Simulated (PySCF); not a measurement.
# One molecule, a ladder of functionals, a line

Molecule: Isoxazole (c1cnoc1, C$_{3}$H$_{3}$NO).

Atom-mapped SMILES (the numbers label the heavy atoms): `[cH:1]1[cH:2][n:3][o:4][cH:5]1`. Hydrogens are named by the atom that carries them.

GIAO shieldings (ppm, equivalent atoms averaged) in PySCF 2.14.0 with density-fitted response routines on the PBE0-D3(BJ)/def2-SVP geometry, basis pcSseg-2, gas phase, non-relativistic:

```csv
functional,exact exchange (%),σ(C1),σ(O4)
BLYP,0,65.7,-94.4
BP86,0,69.6,-88.7
PBE,0,69.8,-89.6
B3LYP,20,68.5,-90.6
PBE0,25,73.3,-84.9
mPW1PW91,25,72.4,-85.8
HF,100,85.4,-53.8
```

**Question.** Fit each shielding as a line in the percentage of exact exchange.

**Answer.** σ(C1) = 67.9 + 0.17 x (rms 1.7 ppm); σ(O4) = -93.1 + 0.37 x (rms 3.1 ppm). The functionals also differ in their semilocal parts, which the line can't hold; Hartree–Fock has no correlation at all.

**Question.** What does the line predict for BHandHLYP (50 %), and what does the run give?

**Answer.** σ(C1): 76.4 predicted, 73.7 computed; σ(O4): -74.6 predicted, -81.2 computed ppm.

Time and hardware: 7 timed runs behind this (inputs of 8 atoms) took 7.6 to 25 s of wall time each (median 19 s), on one thread of Intel Xeon Platinum 8488C (where recorded). Of these: HF/pcSseg-2 NMR shielding, 7.6 s; PBE/pcSseg-2 NMR shielding, 25 s. The times give a sense of scale, and aren't a controlled comparison. Some hosts were shared with other jobs.
